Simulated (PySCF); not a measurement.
# BSiH5 (boranylsilane): levels of theory compared

We compute a comparison of 6 runs (B3LYP/STO-3G, PBE/STO-3G, SVWN5/STO-3G, r2SCAN/STO-3G, wB97X-V/STO-3G, CCSDTQ/STO-3G) of BSiH5 (boranylsilane). Input form: a Python script.

The calculation is run with PySCF 2.14.0.

## (1) The system as given

The species is BSiH5 (7 atoms), meant as a singlet with charge 0. As SMILES, `B[SiH3]`. The shape is that of a PBE0-D4/def2-TZVP optimisation.

Bond lengths: B1–Si2 2.010 Å, B1–H3 1.196 Å, B1–H4 1.195 Å, Si2–H5 1.492 Å, Si2–H6 1.492 Å, Si2–H7 1.487 Å. Angles: B1–Si2–H5 108.8°, B1–Si2–H6 108.8°, B1–Si2–H7 115.1°, Si2–B1–H3 118.9°, Si2–B1–H4 123.6°, H5–Si2–H6 107.3°, H5–Si2–H7 108.3°, H6–Si2–H7 108.3°, H3–B1–H4 117.5°.

## (2) A single-point energy at B3LYP/STO-3G (run 1)

The input, calc.py:

```python
from pyscf import gto, dft

mol = gto.M(
    atom='''
B   -0.043200  -1.189000   0.204300
Si   0.089100   0.785300  -0.148500
H   -1.126000  -1.690600   0.290100
H    0.906400  -1.902500   0.335400
H   -0.616000   1.093400  -1.427200
H   -0.623600   1.516700   0.939600
H    1.474500   1.318800  -0.239500
''',
    basis='sto-3g',
    verbose=3,
    max_memory=1860,
)

mf = dft.RKS(mol, xc='b3lyp')
mf.conv_tol = 1e-10
mf.grids.level = 5
mf.kernel()
if not mf.converged:
    mf = mf.newton().run(mf.mo_coeff, mf.mo_occ)

e_tot = mf.e_tot
print('Final energy', e_tot)
```

Started as:

```bash
$ OMP_NUM_THREADS=1 python calc.py
```

The log of the run:

```text
converged SCF energy = -313.643486841988
Final energy -313.6434868419878
```

It took 2.9 s on 1 thread of Arm Neoverse V1, shared host; peak memory 0.2 GiB.

## (3) The energy at PBE/STO-3G (run 2)

The input, geometry.xyz:

```xyz
7

B     -0.043200    -1.189000     0.204300
Si     0.089100     0.785300    -0.148500
H     -1.126000    -1.690600     0.290100
H      0.906400    -1.902500     0.335400
H     -0.616000     1.093400    -1.427200
H     -0.623600     1.516700     0.939600
H      1.474500     1.318800    -0.239500
```

The input, calc.py:

```python
from pyscf import gto, dft

molecule = gto.M(
    atom='geometry.xyz',
    verbose=3,
    basis='sto-3g',
    charge=0,
    spin=0,
    max_memory=1860,
)

ks = dft.RKS(molecule, xc='pbe')
ks.conv_tol = 1e-10
ks.grids.level = 5
ks.kernel()
if not ks.converged:
    ks = ks.newton().run(ks.mo_coeff, ks.mo_occ)

e_final = ks.e_tot
print('E(%s) = %.9f' % ('PBE', e_final))
```

Started as:

```bash
$ OMP_NUM_THREADS=1 python calc.py
```

The log of the run:

```text
converged SCF energy = -313.40441443053
E(PBE) = -313.404414431
```

It took 2.9 s on 1 thread of Arm Neoverse V1, shared host; peak memory 0.2 GiB.

Runs 3 to 5 aren't shown in full; the table further down has their settings and results.

## (4) The energy at CCSDTQ/STO-3G (run 6)

The input, mol.xyz:

```xyz
7
BH5Si
B     -0.043200    -1.189000     0.204300
Si     0.089100     0.785300    -0.148500
H     -1.126000    -1.690600     0.290100
H      0.906400    -1.902500     0.335400
H     -0.616000     1.093400    -1.427200
H     -0.623600     1.516700     0.939600
H      1.474500     1.318800    -0.239500
```

The input, calc.py:

```python
from pyscf import gto, scf, cc

mol = gto.Mole()
mol.atom = 'mol.xyz'
mol.basis = 'sto-3g'
mol.verbose = 4
mol.max_memory = 1860
mol.spin = 0
mol.build()

myscf = scf.RHF(mol)
myscf.conv_tol = 1e-10
myscf.kernel()
if not myscf.converged:
    myscf = myscf.newton().run(myscf.mo_coeff, myscf.mo_occ)

mycc = cc.CCSDTQ(myscf, frozen=6)
mycc.kernel()
e_final = mycc.e_tot
print('Final energy', e_final)
```

Started as:

```bash
$ OMP_NUM_THREADS=1 python calc.py
```

The log of the run:

```text
PySCF version 2.14.0

[... 57 lines left out ...]
converged SCF energy = -312.842489578048
[... 16 lines left out ...]
WARN: A large `blksize` is being used, which may cause large memory consumption
[... 6 lines left out ...]
Init t2, MP2 energy = -312.917878653791  E_corr(MP2) -0.075389075743
[... 13 lines left out ...]
RCCSDTQ converged
[... 3 lines left out ...]
Final energy -312.9534201322825
```

It took 29 s on 1 thread of Arm Neoverse V1, shared host; peak memory 0.17 GiB.

## (5) The series

```csv
run,level,nlc grid,integration grid,energy (Eh),dipole moment (D) of the reference,HOMO energy (eV),LUMO energy (eV),wall time
1,B3LYP/STO-3G,–,5,-313.643487,0.05,-6.47,0.69,2.9 s
2,PBE/STO-3G,–,5,-313.404414,0.07,-5.34,-0.40,2.9 s
3,SVWN5/STO-3G,–,5,-312.084304,0.14,-5.15,-0.50,2.1 s
4,r2SCAN/STO-3G,–,5,-313.580555,0.03,-5.68,0.17,4.2 s
5,wB97X-V/STO-3G,1,5,-313.579990,0.11,-9.07,3.62,22 s
6,CCSDTQ/STO-3G,–,–,-312.953420,0.21,-9.59,6.27,29 s
```

## (6) Summary of results

| quantity | value |
| --- | --- |
| run 6: total energy | -312.95342 Eh |
| run 6: dipole moment (Hartree–Fock density) | 0.21 D |
| run 6: HOMO energy (Hartree–Fock orbitals) | -9.59 eV |
| run 6: LUMO energy (Hartree–Fock orbitals) | 6.27 eV |
| run 6: HOMO–LUMO gap (Hartree–Fock orbitals) | 15.86 eV |
| run 6: correlation energy (6 core orbitals frozen) | -110.9 mEh |
| run 6: T1 diagnostic | 0.005 |

Over runs 1, 2, 3, 4, 5 the dipole moment (its size) runs from 0.03 D (r2SCAN/STO-3G) to 0.14 D (SVWN5/STO-3G). Over runs 1, 2, 3, 4, 5 the HOMO–LUMO gap runs from 4.65 eV (SVWN5/STO-3G) to 12.69 eV (wB97X-V/STO-3G). Totals of different functionals can't be ranked against each other. In runs 1, 2, 3, 4, 5, 6 the basis is minimal, so the values are rough. All runs together took 64 s, the longest 29 s.
